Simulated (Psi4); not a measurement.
# BSiH5 (boranylsilane) at 3 levels

Wanted: a comparison of 3 runs (DSD-PBEP86/def2-TZVP, wB97X-V/def2-TZVP, MP3/def2-TZVP) of BSiH5 (boranylsilane). 

The results are computed with Psi4 1.11.

### 1 The structure to begin with

The species is BSiH5 (7 atoms), meant as a singlet with charge 0. As SMILES, `B[SiH3]`. The Si2–H7 distance was set to 1.711 Å, away from the relaxed value.

Bond lengths: B1–Si2 2.010 Å, B1–H3 1.196 Å, B1–H4 1.195 Å, Si2–H5 1.492 Å, Si2–H6 1.492 Å. Angles: B1–Si2–H5 108.8°, B1–Si2–H6 108.8°, Si2–B1–H3 118.9°, Si2–B1–H4 123.6°, H5–Si2–H6 107.3°, H3–B1–H4 117.5°. A long bond or contact: Si2–H7 1.711 Å.

### 2 A single-point energy at DSD-PBEP86/def2-TZVP (density fitting for correlation) (run 1)

File bh5si.py:

```python
import psi4

psi4.set_memory(2200000000)
psi4.set_num_threads(1)
psi4.set_output_file('bh5si.out', False)

geom = psi4.geometry("""
B
Si 1 2.009933
H 1 1.19642 2 118.94554
H 1 1.194994 3 117.45115 2 -179.99763
H 2 1.492369 1 108.78924 4 121.71038
H 2 1.492263 5 107.3331 1 -117.54871
H 2 1.7105 6 108.28026 5 116.68504
symmetry c1
no_reorient
no_com
""")

psi4.set_options({
    'basis': 'def2-TZVP',
    'puream': True,
    'e_convergence': 1e-09,
    'd_convergence': 1e-08,
    'scf_type': 'pk',
    'dft_radial_points': 99,
    'dft_spherical_points': 590,
    'num_frozen_docc': 6,
})

e_tot = psi4.energy("dsd-pbep86")
print(f'dsd-pbep86 energy: {e_tot:.10f} Eh')
for k, v in sorted(psi4.core.scalar_variables().items()):
    print(f'{k:45s} {v:18.10f}')
```

Started as:

```sh
$ python bh5si.py
```

bh5si.out:

```text
[...]
  Running in c1 symmetry.
[...]
  Nuclear repulsion =   46.820992871839437
[...]
  Multiplicity = 1
[...]
  Nalpha       = 12
  Nbeta        = 12
[...]
    Number of basis functions: 98
[...]
   @RKS iter   1:  -316.77512510448753   -7.72137e-01   2.52354e-03 ADIIS/DIIS
[...]
   @RKS iter   9:  -316.81592891207424   -1.77351e-11   6.27958e-09 DIIS
[...]
    Orbital Energies [Eh]
    ---------------------
    Doubly Occupied:
       1A    -67.840252     2A     -7.321968     3A     -5.830302
       4A     -4.020980     5A     -4.020705     6A     -4.020215
       7A     -0.685364     8A     -0.596023     9A     -0.466421
      10A     -0.440960    11A     -0.404124    12A     -0.382868
[...]
  @RKS Final Energy:  -316.81592891207424
   => Energetics <=
    Nuclear Repulsion Energy =             46.8209928718394366
    One-Electron Energy =                -529.8094247595245179
    Two-Electron Energy =                 173.7712382274983440
    DFT Exchange-Correlation Energy =      -7.5987352518874909
    Empirical Dispersion Energy =           0.0000000000000000
    VV10 Nonlocal Energy =                  0.0000000000000000
    Total Energy =                       -316.8159289120741846
[...]
 Multipole Moments:
 ------------------------------------------------------------------------------------
     Multipole            Electronic (a.u.)      Nuclear  (a.u.)        Total (a.u.)
 ------------------------------------------------------------------------------------
 L = 1.  Multiply by 2.5417464519 to convert [e a0] to [Debye]
 Dipole X            :         -0.0002286            0.0001183           -0.0001103
 Dipole Y            :          0.1136379           -0.0109578            0.1026801
 Dipole Z            :         -1.0203590            0.7618233           -0.2585357
 Magnitude           :                                                    0.2781797
[...]
```

Standard output:

```text
dsd-pbep86 energy: -316.9372976248 Eh
CURRENT ENERGY                                   -316.9372976248
CURRENT REFERENCE ENERGY                         -316.8159289121
DD SOLVATION ENERGY                                 0.0000000000
DFT FUNCTIONAL TOTAL ENERGY                      -316.8159289121
DFT TOTAL ENERGY                                 -316.9372976248
DFT VV10 ENERGY                                     0.0000000000
DFT XC ENERGY                                      -7.5987352519
DOUBLE-HYBRID CORRECTION ENERGY                    -0.1213687127
DSD-PBEP86 DOUBLE-HYBRID CORRECTION ENERGY         -0.1213687127
DSD-PBEP86 TOTAL ENERGY                          -316.9372976248
GRID ELECTRONS ALPHA                               12.0000000617
GRID ELECTRONS BETA                                12.0000000617
GRID ELECTRONS TOTAL                               24.0000001234
NUCLEAR REPULSION ENERGY                           46.8209928718
ONE-ELECTRON ENERGY                              -529.8094247595
PCM POLARIZATION ENERGY                             0.0000000000
PE ENERGY                                           0.0000000000
SCF ITERATION ENERGY                             -316.8159289121
SCF ITERATIONS                                      9.0000000000
SCF TOTAL ENERGY                                 -316.8159289121
TWO-ELECTRON ENERGY                               173.7712382275
XC GRID RADIAL POINTS                              99.0000000000
XC GRID SPHERICAL POINTS                          590.0000000000
XC GRID TOTAL POINTS                           391487.0000000000
```

It took 21 s on 1 thread of Intel Xeon Platinum 8259CL at 2.50GHz (Skylake/Cascade Lake), shared host; peak memory 0.9 GiB.

### 3 The energy at wB97X-V/def2-TZVP (run 2)

File run.py:

```python
import psi4

psi4.set_memory(2200000000)
psi4.set_num_threads(1)
psi4.set_output_file('bh5si.out', False)

m = psi4.geometry("""
0 1
B     -0.251045    -1.269038     0.217952
Si    -0.118745     0.705262    -0.134848
H     -1.333845    -1.770638     0.303752
H      0.698555    -1.982538     0.349052
H     -0.823845     1.013362    -1.413548
H     -0.831445     1.436662     0.953252
H      1.474500     1.318800    -0.239500
units angstrom
symmetry c1
""")

psi4.set_options({
    'reference': 'rks',
    'puream': True,
    'e_convergence': 1e-09,
    'd_convergence': 1e-08,
    'scf_type': 'pk',
    'dft_radial_points': 99,
    'dft_spherical_points': 590,
})

e, wfn = psi4.energy("wb97x-v/def2-TZVP", molecule=m, return_wfn=True)
print(f'total energy {e:.8f} hartree = {e * 27.211386:.5f} eV')
```

Started as:

```sh
$ python run.py
```

bh5si.out:

```text
[...]
  Running in c1 symmetry.
[...]
  Nuclear repulsion =   46.820991826101640
[...]
  Multiplicity = 1
[...]
  Nalpha       = 12
  Nbeta        = 12
[...]
    Number of basis functions: 98
[...]
   @RKS iter   1:  -317.20362557716032   -8.04693e-01   2.88066e-03 ADIIS/DIIS
[...]
   @RKS iter  10:  -317.24543148840820   -4.60432e-12   3.12285e-09 DIIS
[...]
    Orbital Energies [Eh]
    ---------------------
    Doubly Occupied:
       1A    -66.132081     2A     -6.873116     3A     -5.383534
       4A     -3.733606     5A     -3.733223     6A     -3.732112
       7A     -0.682634     8A     -0.597099     9A     -0.475938
      10A     -0.453969    11A     -0.419033    12A     -0.400108
[...]
  @RKS Final Energy:  -317.24543148840820
   => Energetics <=
    Nuclear Repulsion Energy =             46.8209918261016398
    One-Electron Energy =                -529.8888958053609031
    Two-Electron Energy =                 185.0686262260122703
    DFT Exchange-Correlation Energy =     -19.3453032086684438
    Empirical Dispersion Energy =           0.0000000000000000
    VV10 Nonlocal Energy =                  0.0991494735072064
    Total Energy =                       -317.2454314884082009
[...]
 Multipole Moments:
 ------------------------------------------------------------------------------------
     Multipole            Electronic (a.u.)      Nuclear  (a.u.)        Total (a.u.)
 ------------------------------------------------------------------------------------
 L = 1.  Multiply by 2.5417464519 to convert [e a0] to [Debye]
 Dipole X            :         -0.1783028            0.0610800           -0.1172229
 Dipole Y            :         -0.9734667            0.7475937           -0.2258730
 Dipole Z            :          0.1737722           -0.1336723            0.0400998
 Magnitude           :                                                    0.2576195
[...]
```

On the terminal:

```text
total energy -317.24543149 hartree = -8632.68789 eV
```

Run time: 2.5 min. Hardware: 1 thread of Intel Xeon Platinum 8259CL at 2.50GHz (Skylake/Cascade Lake), shared host; peak memory 0.99 GiB.

### 4 A single-point energy at MP3/def2-TZVP (run 3)

File bh5si_ase.py:

```python
import numpy as np
from ase.calculators.psi4 import Psi4
from ase import Atoms

a = Atoms(['B', 'Si', 'H', 'H', 'H', 'H', 'H'], positions=[
    [-0.251045, -1.269038, 0.217952],
    [-0.118745, 0.705262, -0.134848],
    [-1.333845, -1.770638, 0.303752],
    [0.698555, -1.982538, 0.349052],
    [-0.823845, 1.013362, -1.413548],
    [-0.831445, 1.436662, 0.953252],
    [1.474500, 1.318800, -0.239500],
])
calc = Psi4(atoms=a, method='mp3', basis='def2-TZVP', memory='2200MB', num_threads=1, charge=0, multiplicity=1, label='calc')
calc.psi4.set_options({'puream': True, 'e_convergence': 1e-09, 'd_convergence': 1e-08, 'scf_type': 'pk', 'num_frozen_docc': 6, 'mp_type': 'conv'})
a.calc = calc

print(f'energy: {a.get_potential_energy():.6f} eV')
```

Started as:

```sh
$ python bh5si_ase.py
```

calc.dat:

```text
[...]
  Running in c1 symmetry.
[...]
  Nuclear repulsion =   46.820991826101640
[...]
  Multiplicity = 1
[...]
  Nalpha       = 12
  Nbeta        = 12
[...]
    Number of basis functions: 98
[...]
   @RHF iter   1:  -316.43937020894361   -8.62112e-01   2.17106e-03 DIIS/ADIIS
[...]
   @RHF iter  10:  -316.48684829324128   -2.55795e-12   2.61810e-09 DIIS
[...]
    Orbital Energies [Eh]
    ---------------------
    Doubly Occupied:
       1A    -68.775496     2A     -7.620782     3A     -6.124163
       4A     -4.230638     5A     -4.230393     6A     -4.229701
       7A     -0.745652     8A     -0.650562     9A     -0.512247
      10A     -0.483368    11A     -0.443953    12A     -0.420161
[...]
  @RHF Final Energy:  -316.48684829324128
   => Energetics <=
    Nuclear Repulsion Energy =             46.8209918261016398
    One-Electron Energy =                -529.6814491368418203
    Two-Electron Energy =                 166.3736090174988647
    Total Energy =                       -316.4868482932413372
[...]
 Multipole Moments:
 ------------------------------------------------------------------------------------
     Multipole            Electronic (a.u.)      Nuclear  (a.u.)        Total (a.u.)
 ------------------------------------------------------------------------------------
 L = 1.  Multiply by 2.5417464519 to convert [e a0] to [Debye]
 Dipole X            :         -0.1860020            0.0610800           -0.1249220
 Dipole Y            :         -1.0108838            0.7475937           -0.2632901
 Dipole Z            :          0.1804466           -0.1336723            0.0467742
 Magnitude           :                                                    0.2951526
[...]
	SCS-MP2 Total Energy (a.u.)        :  -316.72467668528952
	SOS-MP2 Total Energy (a.u.)        :  -316.73405587030112
[...]
	SOS-PI-MP2 Total Energy (a.u.)     :  -316.75307183776727
[...]
	MP2 Total Energy (a.u.)            :  -316.70591831526644
[...]
	SCS-MP3 Total Energy (a.u.)        :  -316.73434749348564
[...]
	MP3 Total Energy (a.u.)            :  -316.74460154805104
[...]
```

The script printed:

```text
energy: -8619.059624 eV
```

It took 14 s on 1 thread of Intel Xeon Platinum 8259CL at 2.50GHz (Skylake/Cascade Lake), shared host; peak memory 1 GiB.

### 5 All runs side by side

```csv
run,level,fitting correlation,frozen core orbitals,energy (Eh),HOMO energy (eV),LUMO energy (eV),HOMO–LUMO gap (eV),wall time
1,DSD-PBEP86/def2-TZVP (density fitting for correlation),density fitting,6,-316.937298,-10.42,-0.37,10.05,21 s
2,wB97X-V/def2-TZVP,–,0,-317.245431,-10.89,-0.31,10.58,2.5 min
3,MP3/def2-TZVP,none,6,-316.744602,-11.43,0.99,12.42,14 s
```

### 6 What came out

| quantity | value |
| --- | --- |
| run 3: total energy | -316.74460 Eh |
| run 3: HOMO energy (Hartree–Fock orbitals) | -11.43 eV |
| run 3: LUMO energy (Hartree–Fock orbitals) | 0.99 eV |
| run 3: HOMO–LUMO gap (Hartree–Fock orbitals) | 12.42 eV |
| run 3: correlation energy (6 core orbitals frozen) | -257.8 mEh |

What this shows: Totals of different functionals can't be ranked against each other. All runs together took 3.1 min, the longest 2.5 min.
